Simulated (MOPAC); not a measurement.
**C2H5B− (SMILES [BH2-]C=C): a chain of runs**

Wanted: a geometry optimisation (doublet C2H5B−, PM7), then vibrational wavenumbers (doublet C2H5B−, PM7), then energy and one-electron properties (doublet C2H5B−, PM7), then the energy (quartet C2H5B−, PM7), then a geometry optimisation (quartet C2H5B−, PM7) of C2H5B. 

Program for the calculation: MOPAC 23.2.5.

4 further runs of the same task are left out: 1 that didn't finish, 3 set aside as unsound or not needed.

### Step 1. Starting point

C2H5B− has 8 atoms, charge -1, and is taken as a doublet. As SMILES, `[BH2-]C=C`. All atoms were displaced at random from a relaxed shape. The run starts from this shape.

Bond lengths: B1–C2 1.529 Å, C2–C3 1.259 Å, B1–H4 1.237 Å, B1–H5 1.174 Å, C2–H6 1.062 Å, C3–H7 1.221 Å, C3–H8 1.097 Å. Angles: B1–C2–C3 122.8°, B1–C2–H6 108.1°, C3–C2–H6 129.1°, C2–B1–H4 125.1°, C2–B1–H5 125.9°, C2–C3–H7 115.5°, C2–C3–H8 134.7°, H4–B1–H5 109.0°, H7–C3–H8 105.6°.

### Step 2. A geometry optimisation at PM7 (COSMO acetonitrile) (run 1)

Contents of mol.mop:

```
pm7 doublet eps=35.7 gnorm=0.01 charge=-1 cycles=300 gradients threads=1 aux(precision=6)
C2H5B optimise

B     0.000000  0    0.000000  0    0.000000  0   0   0   0
C     1.529037  1    0.000000  0    0.000000  0   1   0   0
C     1.259329  1  122.825130  1    0.000000  0   2   1   0
H     1.236957  1  125.080390  1   -3.296330  1   1   2   3
H     1.173792  1  108.995570  1 -178.016660  1   1   4   2
H     1.062384  1  129.080060  1  178.147270  1   2   3   1
H     1.220646  1  115.458910  1   -5.337530  1   3   2   6
H     1.096916  1  105.577730  1  160.338160  1   3   7   2
```

The run is started by

```sh
$ mopac mol.mop
```

mol.out:

```text
MOPAC v23.2.5
PM7 CALCULATION RESULTS
[...]
 *  GNORM      - EXIT WHEN GRADIENT NORM DROPS BELOW 0.010
[...]
           Empirical Formula: C2 H5 B  =     8 atoms
      MOLECULAR POINT GROUP   :   C1
[...]
 CYCLE:     1 TIME:   0.004 TIME LEFT:  2.00D  GRAD.:   294.706 HEAT: -42.15211
[...]
 CYCLE:    26 TIME:   0.004 TIME LEFT:  2.00D  GRAD.:     0.017 HEAT: -70.80318
[...]
     SCF FIELD WAS ACHIEVED
[...]
          FINAL HEAT OF FORMATION =        -70.80318 KCAL/MOL =    -296.24049 KJ/MOL
          VAN DER WAALS AREA      =         91.96 SQUARE ANGSTROMS
          DIELECTRIC ENERGY       =         -3.21431 EV
          COSMO AREA              =         91.96 SQUARE ANGSTROMS
          COSMO VOLUME            =         74.52 CUBIC ANGSTROMS
          GRADIENT NORM           =          0.01698          =       0.00600 PER ATOM
          IONIZATION POTENTIAL    =          7.674962 EV
          ALPHA SOMO LUMO (EV)    =         -7.675  1.219
          BETA  SOMO LUMO (EV)    =        -10.367 -1.663
          NO. OF ALPHA ELECTRONS  =          9
          NO. OF BETA  ELECTRONS  =          8
          MOLECULAR WEIGHT        =         39.8715         POINT GROUP:  Cs
[...]
                             CARTESIAN COORDINATES
   1    B        0.000000000     0.000000000     0.000000000
   2    C        1.481850206     0.000000000     0.000000000
   3    C        2.213879257     1.152971444     0.000000000
   4    H       -0.675906039     0.953254052    -0.012848605
   5    H       -0.676958398    -0.953622515     0.008238984
   6    H        2.011385120    -0.953967149     0.003052649
   7    H        3.291062579     1.167056813     0.002746690
   8    H        1.782663756     2.137695732    -0.002067618
           Empirical Formula: C2 H5 B  =     8 atoms
      MOLECULAR POINT GROUP   :   Cs
[...]
              NET ATOMIC CHARGES AND DIPOLE CONTRIBUTIONS
  ATOM NO.   TYPE          CHARGE      No. of ELECS.   s-Pop       p-Pop
    1          B          -0.894617        3.8946     0.60810     3.28651
    2          C          -0.188836        4.1888     1.11579     3.07304
    3          C          -0.328255        4.3283     1.10692     3.22133
    4          H           0.017091        0.9829     0.98291
    5          H           0.011322        0.9887     0.98868
    6          H           0.113444        0.8866     0.88656
    7          H           0.133551        0.8664     0.86645
    8          H           0.136299        0.8637     0.86370
 DIPOLE           X         Y         Z       TOTAL
 POINT-CHG.     5.491     1.791     0.001     5.775
 HYBRID         0.499     0.092     0.001     0.508
 SUM            5.990     1.882     0.002     6.279
[...]
                    (S**2)  =    0.817649
[...]
 * JOB ENDED NORMALLY *
[...]
```

Run time: 0.08 s. Hardware: 1 thread of Intel Xeon 6975P-C (Granite Rapids), shared host.

The path in brief:

```
step  energy from the first frame kept (eV)
   0                                 0.0000
   2                                -0.9793
   4                                -1.2084
   6                                -1.2329
   8                                -1.2361
  10                                -1.2387
  12                                -1.2394
  14                                -1.2425
  16                                -1.2424
  18                                -1.2425
  20                                -1.2425
  22                                -1.2424
  24                                -1.2424
  25                                -1.2424
```

After the run. Bond lengths: B1–C2 1.482 Å, C2–C3 1.366 Å, B1–H4 1.169 Å, B1–H5 1.170 Å, C2–H6 1.091 Å, C3–H7 1.077 Å, C3–H8 1.075 Å. Angles: B1–C2–C3 122.4°, B1–C2–H6 119.0°, C3–C2–H6 118.6°, C2–B1–H4 125.3°, C2–B1–H5 125.4°, C2–C3–H7 123.2°, C2–C3–H8 123.9°, H4–B1–H5 109.3°, H7–C3–H8 112.9°.

### Step 3. Vibrational wavenumbers at PM7 (COSMO acetonitrile) (run 2)

Contents of input.mop:

```
PM7 FORCE CHARGE=-1 UHF EPS=35.7 DOUBLET THERMO(200,400,100) AUX(PRECISION=6) T=10M THREADS=1
C2H5B

B      0.000000 +1     0.000000 +1     0.000000 +1
C      1.481850 +1     0.000000 +1     0.000000 +1
C      2.213879 +1     1.152971 +1     0.000000 +1
H     -0.675906 +1     0.953254 +1    -0.012849 +1
H     -0.676958 +1    -0.953623 +1     0.008239 +1
H      2.011385 +1    -0.953967 +1     0.003053 +1
H      3.291063 +1     1.167057 +1     0.002747 +1
H      1.782664 +1     2.137696 +1    -0.002068 +1
```

The run is started by

```sh
$ mopac input.mop
```

input.out:

```text
MOPAC v23.2.5
PM7 CALCULATION RESULTS
[...]
           Empirical Formula: C2 H5 B  =     8 atoms
      MOLECULAR POINT GROUP   :   Cs
[...]
 DIPOLE           X         Y         Z       TOTAL
 POINT-CHG.    -0.553    -0.163     0.001     0.577
 HYBRID         0.499     0.092     0.001     0.508
 SUM           -0.054    -0.072     0.002     0.090
          GRADIENT NORM =   0.77656
[...]
          ZERO POINT ENERGY      35.873 KCAL/MOL
[...]
 FREQUENCY           356.42         B 1 -- H 5         +30.5% ( 83.3%)      0.0%
[...]
 FREQUENCY           356.77         C 2 -- C 3         +24.0% (171.5%)      0.0%
[...]
 FREQUENCY          2690.22         B 1 -- H 4         +44.2% ( 67.7%)     97.3%
[...]
 FREQUENCY          2699.69         C 3 -- H 8         +30.7% ( 56.8%)     98.4%
[...]
 FREQUENCY          2724.29         C 2 -- H 6         +60.7% ( 78.8%)     99.9%
[...]
 FREQUENCY          2773.05         C 3 -- H 8         +56.2% ( 73.8%)     96.8%
[...]
   TEMP. (K)   PARTITION FUNCTION   H.O.F.    ENTHALPY  HEAT CAPACITY ENTROPY
                                   KCAL/MOL   CAL/MOLE    CAL/K/MOL  CAL/K/MOL
 298.00  VIB.     0.1935D+01                   919.2150     8.6363     4.3959
         ROT.     0.1301D+05                   888.2803     2.9808    21.8063
         INT.     0.2516D+05                  1807.4953    11.6171    26.2022
         TRA.     0.2434D+27                  1480.4672     4.9680    36.9749
         TOT.                      -70.803    3287.9625    16.5851    63.1770
 200.00  VIB.     0.1257D+01                   273.7619     4.5356     1.8238
         ROT.     0.7152D+04                   596.1613     2.9808    20.6176
[...]
           FORCE CONSTANT IN CARTESIAN COORDINATES (Millidynes/A)
    ATOM   CHEMICAL       X               Y               Z
   NUMBER   SYMBOL  FORCE CONSTANT  FORCE CONSTANT  FORCE CONSTANT
      1       B        7.264740        5.851749        0.827982
      2       C        6.956391        9.212833        1.789761
      3       C        7.470248        9.545822        1.882351
      4       H        1.598749        2.648969        0.122394
      5       H        1.601726        2.615573        0.122450
      6       H        1.469298        3.458804        0.378619
      7       H        4.168594        0.763597        0.276115
      8       H        1.242726        3.731365        0.279647
[...]
 * JOB ENDED NORMALLY *
[...]
```

Run time: 0.12 s. Hardware: 1 thread of Intel Xeon 6975P-C (Granite Rapids), shared host.

### Step 4. Energy and one-electron properties at PM7 (COSMO acetonitrile) (run 3)

Contents of mol.mop:

```
BONDS DOUBLET MULLIK CHARGE=-1 SPIN EPS=35.7 1SCF VECTORS PM7 AUX(PRECISION=6) THREADS=1
C2H5B charge -1
[BH2-]C=C
B 0.000000 1 0.000000 1 0.000000 1
C 1.481850 1 0.000000 1 0.000000 1
C 2.213879 1 1.152971 1 0.000000 1
H -0.675906 1 0.953254 1 -0.012849 1
H -0.676958 1 -0.953623 1 0.008239 1
H 2.011385 1 -0.953967 1 0.003053 1
H 3.291063 1 1.167057 1 0.002747 1
H 1.782664 1 2.137696 1 -0.002068 1
```

The run is started by

```sh
$ mopac mol.mop
```

mol.out:

```text
MOPAC v23.2.5
PM7 CALCULATION RESULTS
[...]
           Empirical Formula: C2 H5 B  =     8 atoms
      MOLECULAR POINT GROUP   :   Cs
[...]
     SCF FIELD WAS ACHIEVED
[...]
          FINAL HEAT OF FORMATION =        -70.80317 KCAL/MOL =    -296.24048 KJ/MOL
          VAN DER WAALS AREA      =         91.96 SQUARE ANGSTROMS
          DIELECTRIC ENERGY       =         -3.21419 EV
          COSMO AREA              =         91.96 SQUARE ANGSTROMS
          COSMO VOLUME            =         74.52 CUBIC ANGSTROMS
          IONIZATION POTENTIAL    =          7.674835 EV
          ALPHA SOMO LUMO (EV)    =         -7.675  1.219
          BETA  SOMO LUMO (EV)    =        -10.367 -1.663
          NO. OF ALPHA ELECTRONS  =          9
          NO. OF BETA  ELECTRONS  =          8
          MOLECULAR WEIGHT        =         39.8715         POINT GROUP:  Cs
[...]
                             CARTESIAN COORDINATES
   1    B        0.000000000     0.000000000     0.000000000
   2    C        1.481850000     0.000000000     0.000000000
   3    C        2.213879000     1.152971000     0.000000000
   4    H       -0.675906000     0.953254000    -0.012849000
   5    H       -0.676958000    -0.953623000     0.008239000
   6    H        2.011385000    -0.953967000     0.003053000
   7    H        3.291063000     1.167057000     0.002747000
   8    H        1.782664000     2.137696000    -0.002068000
           Empirical Formula: C2 H5 B  =     8 atoms
      MOLECULAR POINT GROUP   :   Cs
[...]
              NET ATOMIC CHARGES AND DIPOLE CONTRIBUTIONS
  ATOM NO.   TYPE          CHARGE      No. of ELECS.   s-Pop       p-Pop
    1          B          -0.894540        3.8945     0.60813     3.28641
    2          C          -0.188848        4.1888     1.11578     3.07307
    3          C          -0.328315        4.3283     1.10691     3.22141
    4          H           0.017084        0.9829     0.98292
    5          H           0.011316        0.9887     0.98868
    6          H           0.113445        0.8866     0.88656
    7          H           0.133560        0.8664     0.86644
    8          H           0.136300        0.8637     0.86370
 DIPOLE           X         Y         Z       TOTAL
 POINT-CHG.     5.490     1.790     0.001     5.775
 HYBRID         0.499     0.092     0.001     0.507
 SUM            5.989     1.882     0.002     6.278
[...]
                    (S**2)  =    0.817672
[...]
 * JOB ENDED NORMALLY *
[...]
```

It took 0.04 s on 1 thread of Intel Xeon 6975P-C (Granite Rapids), shared host.

Atomic charges (e):

```
atom  program's own  Mulliken
  B1         -0.895    -0.772
  C2         -0.189    -0.324
  C3         -0.328    -0.431
  H4         +0.017    +0.007
  H5         +0.011    -0.000
  H6         +0.113    +0.154
  H7         +0.134    +0.181
  H8         +0.136    +0.185
```

### Step 5. The quartet: the energy at PM7 (COSMO acetonitrile) (run 4)

Contents of run.mop:

```
PM7 1SCF DISP CHARGE=-1 QUARTET EPS=35.7 AUX(PRECISION=9) THREADS=1
job C2H5B

B 0.000000 1 0.000000 1 0.000000 1
C 1.481850 1 0.000000 1 0.000000 1
C 2.213879 1 1.152971 1 0.000000 1
H -0.675906 1 0.953254 1 -0.012849 1
H -0.676958 1 -0.953623 1 0.008239 1
H 2.011385 1 -0.953967 1 0.003053 1
H 3.291063 1 1.167057 1 0.002747 1
H 1.782664 1 2.137696 1 -0.002068 1
```

The run is started by

```sh
$ mopac run.mop
```

run.out:

```text
MOPAC v23.2.5
PM7 CALCULATION RESULTS
[...]
           Empirical Formula: C2 H5 B  =     8 atoms
      MOLECULAR POINT GROUP   :   Cs
[...]
     SCF FIELD WAS ACHIEVED
[...]
                              SUM =          5.56398 KCAL/MOL = FINAL HEAT OF FORMATION
          VAN DER WAALS AREA      =         91.96 SQUARE ANGSTROMS
          TOTAL ENERGY            =       -369.32392 EV
          ELECTRONIC ENERGY       =       -376.18347 EV
          CORE-CORE REPULSION     =          6.85955 EV
          DIELECTRIC ENERGY       =         -3.17997 EV
          COSMO AREA              =         91.96 SQUARE ANGSTROMS
          COSMO VOLUME            =         74.52 CUBIC ANGSTROMS
          IONIZATION POTENTIAL    =          6.558992 EV
          ALPHA SOMO LUMO (EV)    =         -6.559  3.779
          BETA  SOMO LUMO (EV)    =        -10.874 -2.819
[...]
                             CARTESIAN COORDINATES
   1    B        0.000000000     0.000000000     0.000000000
   2    C        1.481850000     0.000000000     0.000000000
   3    C        2.213879000     1.152971000     0.000000000
   4    H       -0.675906000     0.953254000    -0.012849000
   5    H       -0.676958000    -0.953623000     0.008239000
   6    H        2.011385000    -0.953967000     0.003053000
   7    H        3.291063000     1.167057000     0.002747000
   8    H        1.782664000     2.137696000    -0.002068000
           Empirical Formula: C2 H5 B  =     8 atoms
      MOLECULAR POINT GROUP   :   Cs
[...]
              NET ATOMIC CHARGES AND DIPOLE CONTRIBUTIONS
  ATOM NO.   TYPE          CHARGE      No. of ELECS.   s-Pop       p-Pop
    1          B          -0.841377        3.8414     0.61847     3.22291
    2          C          -0.272543        4.2725     1.10464     3.16791
    3          C          -0.293858        4.2939     1.10951     3.18435
    4          H           0.019086        0.9809     0.98091
    5          H           0.013495        0.9865     0.98651
    6          H           0.113076        0.8869     0.88692
    7          H           0.129645        0.8704     0.87035
    8          H           0.132477        0.8675     0.86752
 DIPOLE           X         Y         Z       TOTAL
 POINT-CHG.     5.149     1.921     0.001     5.496
 HYBRID         0.480     0.100     0.003     0.491
 SUM            5.629     2.021     0.005     5.981
[...]
                    (S**2)  =    3.757123
[...]
 * JOB ENDED NORMALLY *
[...]
```

Run time: 0.04 s. Hardware: 1 thread of Intel Xeon 6975P-C (Granite Rapids), shared host.

### Step 6. The quartet: a geometry optimisation at PM7 (COSMO acetonitrile) (run 5)

Contents of job.mop:

```
PM7 CYCLES=200 GNORM=0.01 CHARGE=-1 EPS=35.7 QUARTET UHF THREADS=1 AUX(PRECISION=6)
PM7 optimise

B 0.000000 1 0.000000 1 0.000000 1
C 1.481850 1 0.000000 1 0.000000 1
C 2.213879 1 1.152971 1 0.000000 1
H -0.675906 1 0.953254 1 -0.012849 1
H -0.676958 1 -0.953623 1 0.008239 1
H 2.011385 1 -0.953967 1 0.003053 1
H 3.291063 1 1.167057 1 0.002747 1
H 1.782664 1 2.137696 1 -0.002068 1
```

The run is started by

```sh
$ mopac job.mop
```

job.out:

```text
MOPAC v23.2.5
PM7 CALCULATION RESULTS
[...]
 *  GNORM      - EXIT WHEN GRADIENT NORM DROPS BELOW 0.010
[...]
           Empirical Formula: C2 H5 B  =     8 atoms
      MOLECULAR POINT GROUP   :   Cs
[...]
 CYCLE:     1 TIME:   0.012 TIME LEFT:  2.00D  GRAD.:   195.799 HEAT:  5.563984
[...]
 CYCLE:    38 TIME:   0.008 TIME LEFT:  2.00D  GRAD.:     1.589 HEAT: -32.09954
[...]
     SCF FIELD WAS ACHIEVED
[...]
          FINAL HEAT OF FORMATION =        -32.10075 KCAL/MOL =    -134.30954 KJ/MOL
          VAN DER WAALS AREA      =         92.20 SQUARE ANGSTROMS
          DIELECTRIC ENERGY       =         -3.20340 EV
          COSMO AREA              =         92.20 SQUARE ANGSTROMS
          COSMO VOLUME            =         74.43 CUBIC ANGSTROMS
          GRADIENT NORM           =          1.70226          =       0.60184 PER ATOM
          IONIZATION POTENTIAL    =          7.389502 EV
          ALPHA SOMO LUMO (EV)    =         -7.390  3.670
          BETA  SOMO LUMO (EV)    =        -11.883 -1.680
          NO. OF ALPHA ELECTRONS  =         10
          NO. OF BETA  ELECTRONS  =          7
          MOLECULAR WEIGHT        =         39.8715         POINT GROUP:  Cs
[...]
                             CARTESIAN COORDINATES
   1    B       -0.005453021    -0.043349780     0.089174511
   2    C        1.460783459     0.049177929    -0.299861654
   3    C        2.239930186     1.138793103     0.133756592
   4    H       -0.876664434     0.462490157    -0.503415625
   5    H       -0.395316232    -0.529934894     1.077061042
   6    H        1.908612752    -0.717833880    -0.912651975
   7    H        2.777724597     1.117213968     1.057918257
   8    H        2.318542273     2.039626920    -0.438423423
           Empirical Formula: C2 H5 B  =     8 atoms
      MOLECULAR POINT GROUP   :   Cs
[...]
              NET ATOMIC CHARGES AND DIPOLE CONTRIBUTIONS
  ATOM NO.   TYPE          CHARGE      No. of ELECS.   s-Pop       p-Pop
    1          B          -0.839796        3.8398     0.61396     3.22584
    2          C          -0.305194        4.3052     1.11487     3.19032
    3          C          -0.339739        4.3397     1.10843     3.23131
    4          H           0.023353        0.9766     0.97665
    5          H           0.021230        0.9788     0.97877
    6          H           0.146817        0.8532     0.85318
    7          H           0.146683        0.8533     0.85332
    8          H           0.146646        0.8534     0.85335
 DIPOLE           X         Y         Z       TOTAL
 POINT-CHG.     5.067     1.910    -0.382     5.428
 HYBRID         0.498     0.102    -0.088     0.515
 SUM            5.564     2.013    -0.470     5.936
[...]
                    (S**2)  =    3.754886
[...]
 * JOB ENDED NORMALLY *
[...]
```

Run time: 0.14 s. Hardware: 1 thread of Intel Xeon 6975P-C (Granite Rapids), shared host.

Step by step:

```
step  energy from the first frame kept (eV)  largest force (eV/Å)
   0                                 0.0000                6.0171
   2                                -0.3953                0.8629
   4                                -0.4205                0.1603
   6                                -0.4269                0.1156
   8                                -0.4293                0.1135
  10                                -0.4428                0.5712
  12                                -0.5175                0.3528
  14                                -0.6392                1.5654
  16                                -0.9982                1.3753
  18                                -1.2314                1.3427
  20                                -1.3789                0.9277
  22                                -1.4627                0.6022
  24                                -1.5181                0.3352
  26                                -1.5767                0.4768
  28                                -1.5985                0.2986
  30                                -1.6280                0.2200
  32                                -1.6325                0.0931
  34                                -1.6327                0.0328
  36                                -1.6333                0.0460
  37                                -1.6332                0.0408
```

After the run. Bond lengths: B1–C2 1.520 Å, C2–C3 1.408 Å, B1–H4 1.169 Å, B1–H5 1.168 Å, C2–H6 1.079 Å, C3–H7 1.069 Å, C3–H8 1.070 Å. Angles: B1–C2–C3 120.1°, B1–C2–H6 120.2°, C3–C2–H6 119.7°, C2–B1–H4 124.3°, C2–B1–H5 124.3°, C2–C3–H7 121.9°, C2–C3–H8 121.8°, H4–B1–H5 111.1°, H7–C3–H8 116.2°.

### Step 7. Results

| quantity | value |
| --- | --- |
| run 1, PM7: HOMO energy (over α and β) | -7.67 eV |
| run 1, PM7: LUMO energy (over α and β) | -1.66 eV |
| run 1, PM7: heat of formation | -70.8 kcal/mol |
| run 1, PM7: ⟨S²⟩ | 0.818 |
| run 2, PM7: lowest harmonic wavenumber | 356 cm⁻¹ |
| run 2, PM7: highest harmonic wavenumber | 2773 cm⁻¹ |
| run 2, PM7: zero-point energy | 150.1 kJ/mol |
| quartet, run 4: total energy | -13.57240 Eh |
| quartet, run 4: HOMO energy (over α and β) | -6.56 eV |
| quartet, run 4: LUMO energy (over α and β) | -2.82 eV |
| quartet, run 4: dispersion energy | -0.68 kJ/mol |
| quartet, run 4: heat of formation | 5.6 kcal/mol |
| quartet, run 4: ⟨S²⟩ | 3.757 |
| quartet, run 5: HOMO energy (over α and β) | -7.39 eV |
| quartet, run 5: LUMO energy (over α and β) | -1.68 eV |
| quartet, run 5: heat of formation | -32.1 kcal/mol |
| quartet, run 5: ⟨S²⟩ | 3.755 |
| vertical energy of the quartet above the doublet | 3.312 eV |

**Reading.** At this shape the quartet lies 3.31 eV (320 kJ/mol) above the doublet. The optimisation (run 1, PM7) took 25 steps and changed the energy by -1.242 eV. All 18 modes (run 2, PM7) are real, so the shape is a minimum at this level. Mulliken charges (run 3, PM7) run from -0.77 on B1 to +0.18 on H8. The optimisation (quartet, run 5) stopped short of its gradient threshold. The optimisation (quartet, run 5) took 37 steps and changed the energy by -1.633 eV.
